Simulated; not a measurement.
Relaxation of C₂H₄FO (8 atoms, charge 1, multiplicity 1), to a largest force component of 0.02 eV/Å in at most 50 steps.

Level of theory: RKS PBE0/def2-SVP.

```xyz
8
Properties=species:S:1:pos:R:3:forces:R:3
O -0.264 1.342 -0.697 -0.20 -0.68 0.25
C 0.373 0.355 -0.032 16.78 8.54 1.75
C -0.250 -0.871 0.310 1.25 -8.41 4.17
F 0.410 -1.770 0.939 0.07 0.58 -0.23
H -0.452 0.080 -0.182 -17.11 1.32 -6.28
H 0.848 0.787 0.895 -0.24 -0.46 0.68
H 1.349 0.133 -0.549 0.05 -0.85 -0.16
H -1.283 -1.150 0.085 -0.58 -0.03 -0.18
```

**Question.** Where does it end, and by what steps?

**Answer.** The run ended unconverged. Limits of this set-up: the dipole of an ion depends on the origin. After 49 steps the energy has fallen by 10.608 eV; H5 moved furthest, 1.97 Å. The start is strongly strained (largest force component 17 eV/Å), so its close contacts needn't be bonds. Parted: C2–H5, C2–H6, C3–H5. Joined: O1–H5, C3–H6.

```tsv
step	energy less start (eV)	largest force component (eV/Å)	accepted
0	0.0000	17.114	yes
2	-4.2219	4.982	yes
4	-7.3403	4.531	yes
6	-9.1732	1.980	yes
8	-9.3177	0.847	yes
10	-9.4078	0.211	yes
12	-9.4372	0.166	yes
14	-9.5066	0.611	yes
16	-9.5396	0.340	yes
18	-9.5844	0.313	yes
20	-9.3789	3.329	no
22	-9.6048	0.212	yes
24	-9.6011	1.387	no
26	-9.6307	0.204	yes
28	-9.6384	0.201	yes
30	-9.6504	0.101	yes
32	-9.6527	0.154	yes
34	-9.6537	0.058	yes
36	-9.6561	0.229	yes
38	-9.6591	0.062	yes
40	-9.6880	0.570	yes
42	-9.9950	1.249	yes
44	-10.3857	1.558	yes
46	-10.5209	1.333	yes
48	-10.5912	0.812	yes
49	-10.6076	0.426	yes
```

```xyz
8
Properties=species:S:1:pos:R:3
O -0.564 1.069 -0.557
C 0.304 0.198 -0.288
C 0.028 -0.871 0.714
F 1.070 -1.709 0.811
H -0.298 1.752 -1.212
H -0.186 -0.352 1.683
H 1.289 0.215 -0.795
H -0.911 -1.395 0.414
```

Time of the run: 4.7 min on 1 CPU thread of a shared host.
